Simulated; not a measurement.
Molecular dynamics of ClFH₂Si

The input (input.yaml):

```yaml
crystal:
  periodic: [false, false, false]
  atoms:
    - { symbol: Si, position_ang: [-0.5438, -0.9111, 0.3937] }
    - { symbol: F, position_ang: [1.0248, -0.4533, -0.7573] }
    - { symbol: H, position_ang: [0.7411, 0.4116, 0.0282] }
    - { symbol: H, position_ang: [-1.3898, -0.3521, -0.6754] }
    - { symbol: Cl, position_ang: [0.1677, 1.3048, 1.0108] }
magnetization:
  spin_polarized: true
basis:
  gaussian: { orbitals: def2-SVP }
hamiltonian:
  xc: pbe0
md:
  timestep: 0.5
  n_steps: 150
  ensemble: nve
  temperature: 300.0
  initial_velocities: maxwell_boltzmann
  seed: 288736
```

Run as:

```bash
$ dft run input.yaml --threads 1 --pin off --max-ram 2048MiB --backend cpu --events-out ev --progress --plain --runs-dir out
```

It starts from a rough guess of a transition structure, not a stationary point.

Output, in part (one step line in 3, the closing report, with atoms numbered from 0):

```
md step     0: t =     0.00 fs  T =   300.0 K  F+E_penalty+E_count = -23130.20325767 eV  E_kin = 0.116334 eV  conserved = -23130.08692368 eV  (29 SCF iters)
md step     3: t =     1.50 fs  T =   553.0 K  F+E_penalty+E_count = -23130.30171100 eV  E_kin = 0.214443 eV  conserved = -23130.08726802 eV  (31 SCF iters)
md step     6: t =     3.00 fs  T =   981.3 K  F+E_penalty+E_count = -23130.46850443 eV  E_kin = 0.380522 eV  conserved = -23130.08798265 eV  (28 SCF iters)
md step     9: t =     4.50 fs  T =  1341.2 K  F+E_penalty+E_count = -23130.60849949 eV  E_kin = 0.520083 eV  conserved = -23130.08841691 eV  (28 SCF iters)
md step    12: t =     6.00 fs  T =  1471.7 K  F+E_penalty+E_count = -23130.65903790 eV  E_kin = 0.570715 eV  conserved = -23130.08832308 eV  (28 SCF iters)
md step    15: t =     7.50 fs  T =  1382.3 K  F+E_penalty+E_count = -23130.62399636 eV  E_kin = 0.536028 eV  conserved = -23130.08796819 eV  (28 SCF iters)
md step    18: t =     9.00 fs  T =  1175.7 K  F+E_penalty+E_count = -23130.54357339 eV  E_kin = 0.455919 eV  conserved = -23130.08765462 eV  (27 SCF iters)
md step    21: t =    10.50 fs  T =   949.5 K  F+E_penalty+E_count = -23130.45572486 eV  E_kin = 0.368207 eV  conserved = -23130.08751773 eV  (26 SCF iters)
md step    24: t =    12.00 fs  T =   747.9 K  F+E_penalty+E_count = -23130.37754236 eV  E_kin = 0.290028 eV  conserved = -23130.08751402 eV  (27 SCF iters)
md step    27: t =    13.50 fs  T =   575.6 K  F+E_penalty+E_count = -23130.31073045 eV  E_kin = 0.223226 eV  conserved = -23130.08750491 eV  (28 SCF iters)
md step    30: t =    15.00 fs  T =   438.6 K  F+E_penalty+E_count = -23130.25749352 eV  E_kin = 0.170077 eV  conserved = -23130.08741669 eV  (28 SCF iters)
md step    33: t =    16.50 fs  T =   368.4 K  F+E_penalty+E_count = -23130.23011921 eV  E_kin = 0.142848 eV  conserved = -23130.08727149 eV  (28 SCF iters)
md step    36: t =    18.00 fs  T =   409.6 K  F+E_penalty+E_count = -23130.24613279 eV  E_kin = 0.158833 eV  conserved = -23130.08729980 eV  (26 SCF iters)
md step    39: t =    19.50 fs  T =   549.7 K  F+E_penalty+E_count = -23130.30068975 eV  E_kin = 0.213156 eV  conserved = -23130.08753374 eV  (28 SCF iters)
md step    42: t =    21.00 fs  T =   715.3 K  F+E_penalty+E_count = -23130.36496968 eV  E_kin = 0.277362 eV  conserved = -23130.08760778 eV  (27 SCF iters)
md step    45: t =    22.50 fs  T =   877.2 K  F+E_penalty+E_count = -23130.42768866 eV  E_kin = 0.340161 eV  conserved = -23130.08752813 eV  (28 SCF iters)
md step    48: t =    24.00 fs  T =  1057.2 K  F+E_penalty+E_count = -23130.49746845 eV  E_kin = 0.409961 eV  conserved = -23130.08750717 eV  (28 SCF iters)
md step    51: t =    25.50 fs  T =  1262.8 K  F+E_penalty+E_count = -23130.57722961 eV  E_kin = 0.489676 eV  conserved = -23130.08755364 eV  (27 SCF iters)
md step    54: t =    27.00 fs  T =  1474.2 K  F+E_penalty+E_count = -23130.65935705 eV  E_kin = 0.571657 eV  conserved = -23130.08769976 eV  (28 SCF iters)
md step    57: t =    28.50 fs  T =  1640.3 K  F+E_penalty+E_count = -23130.72399329 eV  E_kin = 0.636076 eV  conserved = -23130.08791730 eV  (26 SCF iters)
md step    60: t =    30.00 fs  T =  1698.0 K  F+E_penalty+E_count = -23130.74642395 eV  E_kin = 0.658438 eV  conserved = -23130.08798560 eV  (29 SCF iters)
md step    63: t =    31.50 fs  T =  1633.8 K  F+E_penalty+E_count = -23130.72142820 eV  E_kin = 0.633570 eV  conserved = -23130.08785798 eV  (31 SCF iters)
md step    66: t =    33.00 fs  T =  1497.4 K  F+E_penalty+E_count = -23130.66834644 eV  E_kin = 0.580664 eV  conserved = -23130.08768233 eV  (30 SCF iters)
md step    69: t =    34.50 fs  T =  1347.6 K  F+E_penalty+E_count = -23130.61018489 eV  E_kin = 0.522554 eV  conserved = -23130.08763138 eV  (30 SCF iters)
md step    72: t =    36.00 fs  T =  1202.4 K  F+E_penalty+E_count = -23130.55388560 eV  E_kin = 0.466274 eV  conserved = -23130.08761144 eV  (31 SCF iters)
md step    75: t =    37.50 fs  T =  1070.2 K  F+E_penalty+E_count = -23130.50248585 eV  E_kin = 0.415013 eV  conserved = -23130.08747265 eV  (31 SCF iters)
md step    78: t =    39.00 fs  T =   994.7 K  F+E_penalty+E_count = -23130.47306058 eV  E_kin = 0.385724 eV  conserved = -23130.08733661 eV  (28 SCF iters)
md step    81: t =    40.50 fs  T =  1019.6 K  F+E_penalty+E_count = -23130.48273290 eV  E_kin = 0.395384 eV  conserved = -23130.08734912 eV  (28 SCF iters)
md step    84: t =    42.00 fs  T =  1141.9 K  F+E_penalty+E_count = -23130.53025222 eV  E_kin = 0.442789 eV  conserved = -23130.08746350 eV  (31 SCF iters)
md step    87: t =    43.50 fs  T =  1321.0 K  F+E_penalty+E_count = -23130.59988568 eV  E_kin = 0.512269 eV  conserved = -23130.08761696 eV  (31 SCF iters)
md step    90: t =    45.00 fs  T =  1499.9 K  F+E_penalty+E_count = -23130.66940827 eV  E_kin = 0.581626 eV  conserved = -23130.08778254 eV  (30 SCF iters)
md step    93: t =    46.50 fs  T =  1617.7 K  F+E_penalty+E_count = -23130.71514581 eV  E_kin = 0.627304 eV  conserved = -23130.08784223 eV  (30 SCF iters)
md step    96: t =    48.00 fs  T =  1650.6 K  F+E_penalty+E_count = -23130.72773594 eV  E_kin = 0.640051 eV  conserved = -23130.08768497 eV  (29 SCF iters)
md step    99: t =    49.50 fs  T =  1643.1 K  F+E_penalty+E_count = -23130.72465479 eV  E_kin = 0.637147 eV  conserved = -23130.08750793 eV  (30 SCF iters)
md step   102: t =    51.00 fs  T =  1649.5 K  F+E_penalty+E_count = -23130.72718631 eV  E_kin = 0.639643 eV  conserved = -23130.08754318 eV  (30 SCF iters)
md step   105: t =    52.50 fs  T =  1662.1 K  F+E_penalty+E_count = -23130.73219108 eV  E_kin = 0.644518 eV  conserved = -23130.08767307 eV  (30 SCF iters)
md step   108: t =    54.00 fs  T =  1638.8 K  F+E_penalty+E_count = -23130.72317865 eV  E_kin = 0.635479 eV  conserved = -23130.08769986 eV  (29 SCF iters)
md step   111: t =    55.50 fs  T =  1564.3 K  F+E_penalty+E_count = -23130.69418191 eV  E_kin = 0.606595 eV  conserved = -23130.08758649 eV  (30 SCF iters)
md step   114: t =    57.00 fs  T =  1468.0 K  F+E_penalty+E_count = -23130.65672410 eV  E_kin = 0.569271 eV  conserved = -23130.08745333 eV  (29 SCF iters)
md step   117: t =    58.50 fs  T =  1389.9 K  F+E_penalty+E_count = -23130.62642532 eV  E_kin = 0.538989 eV  conserved = -23130.08743608 eV  (32 SCF iters)
md step   120: t =    60.00 fs  T =  1339.1 K  F+E_penalty+E_count = -23130.60676140 eV  E_kin = 0.519267 eV  conserved = -23130.08749445 eV  (34 SCF iters)
md step   123: t =    61.50 fs  T =  1296.9 K  F+E_penalty+E_count = -23130.59050405 eV  E_kin = 0.502911 eV  conserved = -23130.08759346 eV  (35 SCF iters)
md step   126: t =    63.00 fs  T =  1229.9 K  F+E_penalty+E_count = -23130.56455470 eV  E_kin = 0.476924 eV  conserved = -23130.08763083 eV  (35 SCF iters)
md step   129: t =    64.50 fs  T =  1127.2 K  F+E_penalty+E_count = -23130.52459660 eV  E_kin = 0.437116 eV  conserved = -23130.08748081 eV  (35 SCF iters)
md step   132: t =    66.00 fs  T =  1034.3 K  F+E_penalty+E_count = -23130.48844886 eV  E_kin = 0.401088 eV  conserved = -23130.08736125 eV  (29 SCF iters)
md step   135: t =    67.50 fs  T =   991.4 K  F+E_penalty+E_count = -23130.47188445 eV  E_kin = 0.384456 eV  conserved = -23130.08742893 eV  (39 SCF iters)
md step   138: t =    69.00 fs  T =   979.9 K  F+E_penalty+E_count = -23130.46752678 eV  E_kin = 0.379977 eV  conserved = -23130.08754955 eV  (30 SCF iters)
md step   141: t =    70.50 fs  T =   959.6 K  F+E_penalty+E_count = -23130.45968989 eV  E_kin = 0.372108 eV  conserved = -23130.08758199 eV  (30 SCF iters)
md step   144: t =    72.00 fs  T =   917.7 K  F+E_penalty+E_count = -23130.44334648 eV  E_kin = 0.355859 eV  conserved = -23130.08748788 eV  (30 SCF iters)
md step   147: t =    73.50 fs  T =   882.6 K  F+E_penalty+E_count = -23130.42965570 eV  E_kin = 0.342265 eV  conserved = -23130.08739095 eV  (30 SCF iters)
md step   150: t =    75.00 fs  T =   885.9 K  F+E_penalty+E_count = -23130.43092494 eV  E_kin = 0.343525 eV  conserved = -23130.08740008 eV  (40 SCF iters)
Total energy: -23130.43094704 eV, -850.0276589347 hartree
Atom 0 at    -0.642161    -0.732244     0.581677 Å, force     0.092336     1.175098    -0.236930 eV/Å
Atom 1 at     1.460054    -0.663154    -1.256665 Å, force    -0.144676    -0.145147    -0.001714 eV/Å
Atom 2 at     2.232128    -0.340035    -1.646520 Å, force    -0.033437     0.089926     0.084336 eV/Å
Atom 3 at    -1.621982    -0.350698    -0.626149 Å, force     0.576922     0.037554     0.614549 eV/Å
Atom 4 at    -0.023430     1.296901     1.175716 Å, force    -0.491144    -1.157430    -0.460241 eV/Å
Dipole moment:     0.321838    -0.179515    -0.398068 e Å
```

The run went to its last step. The conserved energy stayed within 0.3 meV per atom of its start (net change -0.095 meV per atom), so the integration is sound. The system heated up, since it started high on the potential surface and ran downhill. A run of 0.075 ps of so small a system gives no equilibrium averages. The orbitals stay closed-shell, which can raise the energy where a bond breaks towards radicals; this wasn't checked here.

The step under study would form F2–H3 and break Si1–F2, Si1–H3. These pairs go: F2–H3 1.20 → 0.92 Å, Si1–F2 2.00 → 2.79 Å, Si1–H3 1.88 → 3.66 Å. In the last frame they stand as after the step (other bonds may differ from the relaxed reactants and products). Also parted: H3–Cl5 1.45 → 3.97 Å. It ends as ClHSi + FH. Pairs count as bonded within 1.25 times the sum of covalent radii (0.12 Å more for H–H).

Last frame:

```xyz
5
Properties=species:S:1:pos:R:3
Si -0.642 -0.732 0.582
F 1.460 -0.663 -1.257
H 2.232 -0.340 -1.647
H -1.622 -0.351 -0.626
Cl -0.023 1.297 1.176
```

The run took 6.5 min on 1 thread of Arm Neoverse V1, with other jobs on the host, peak memory 0.14 GiB.
